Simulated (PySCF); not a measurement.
Compound: trifluoromethoxide anion, CF3O (charge -1).
Geometry (PBE0-D3(BJ)/def2-SVP, Å), atoms numbered from 1 in this order:
```
atom  x, y, z in Å
O1    -0.2564   -0.6561   -1.1734
C2    -0.0215   -0.0760   -0.1314
F3     0.0542    1.3371   -0.1833
F4    -0.9437   -0.2564    0.9283
F5     1.1972   -0.3866    0.5171
```

All values: PBE0/pcSseg-1 (PySCF, non-relativistic), on one gas-phase PBE0-D3(BJ)/def2-SVP geometry that isn't relaxed in the solvent. The solvent is an IEF-PCM continuum (cavity from Bondi-type radii × 1.2). Specific hydrogen bonds and non-electrostatic terms are outside this model.

| run | E − E(gas) (kJ/mol) | HOMO (eV) | HOMO–LUMO gap (eV) |
| --- | --- | --- | --- |
| gas | 0.00 | -2.17 | 13.17 |
| P | -261.83 | -7.74 | 13.38 |
| Q | -133.20 | -4.99 | 13.25 |

Problem. The runs were made in cyclohexane and water. Which run belongs to which solvent?

Solution. P = water, Q = cyclohexane. The dielectric constants are 2.017 (cyclohexane), 78.36 (water), and the energy falls further as ε rises. In this model the ground state sees the solvent through ε alone.

Problem. How constant is the ratio of the lowering to 1 − 1/ε?

Solution. 
```csv
solvent,1 − 1/ε,E − E(gas) (kJ/mol),ratio (kJ/mol),polarisation term (kJ/mol)
cyclohexane,0.504,-133.20,-264.2,-133.33
water,0.987,-261.83,-265.2,-262.58
```

The ratio changes by +0.4 % in size from cyclohexane to water. The polarisation term is half the interaction of the solute with the induced surface charges.

Time and hardware: 3 timed runs behind this (PBE0/pcSseg-1 NMR shielding; inputs of 5 atoms) needed 3.9 to 5.5 s of wall time each, on one thread of Intel Xeon Platinum 8259CL. The hosts were shared with other jobs.
